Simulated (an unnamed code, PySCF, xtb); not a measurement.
Homolysis of single bonds, series acetyl-X. All species are isolated molecules in the gas phase. One relaxed conformer stands for each flexible species; it need not be the lowest. Strings in code marks are SMILES. Quantity: homolytic bond dissociation enthalpy at 298 K (no spin–orbit term). Enthalpy corrections at 298 K come from GFN2-xTB frequencies (xtb). Level 1: PBE-D3(BJ)/def2-TZVP (PySCF). Level 2: frozen-core CCSD(T)/cc-pVTZ // PBE-D3(BJ)/def2-TZVP (unnamed code).

```tsv
case	level 1 (kcal/mol)	level 2 (kcal/mol)
C–Se bond of `CC(=O)[SeH]` (O–C–Se–H torsion 0°), giving `C[C]=O` and `[SeH]`	67.9	62.9
C–S bond of `CC(=O)S` (O–C–S–H torsion 0°), giving `C[C]=O` and `[SH]`	78.0	71.3
C–C bond of `CC=O`, giving `[CH3]` and `[CH]=O`	84.9	83.0
C–C bond of `[C-]#[N+]C(C)=O`, giving `[C-]#[N+][C]=O` and `[CH3]`	89.8	withheld
C–C bond of `CC(=O)O` (O–C–O–H torsion 0°), giving `O=[C]O` (O–C–O–H torsion 0°) and `[CH3]`	93.5	93.7
C–N bond of `CC(N)=O` (O–C–N–H torsion 0°), giving `C[C]=O` and `[NH2]`	100.3	95.6
C–O bond of `CC(=O)O` (O–C–O–H torsion 0°), giving `C[C]=O` and `[OH]`	112.3	108.1
```

Task: Fit level 2 = a + b·x to the 6 complete rows by least squares, with x = level 1 in kcal/mol. Give a, b and the rms residual, and predict the withheld value.

Result: Means of the 6 rows: x̄ = 89.483, ȳ = 85.767 kcal/mol. Σ(x − x̄)² = 1272.4 and Σ(x − x̄)(y − ȳ) = 1320.1, so b = 1.037 and a = ȳ − b·x̄ = -7.03 kcal/mol. The rms residual is 2.18 kcal/mol. At x = 89.8 the line gives 86.1 kcal/mol. The run for C–C bond of `[C-]#[N+]C(C)=O`, giving `[C-]#[N+][C]=O` and `[CH3]` gave 92.0 kcal/mol, so the line is off by 5.9 kcal/mol, more than twice the rms residual.

Codes: unnamed code, PySCF, xtb.
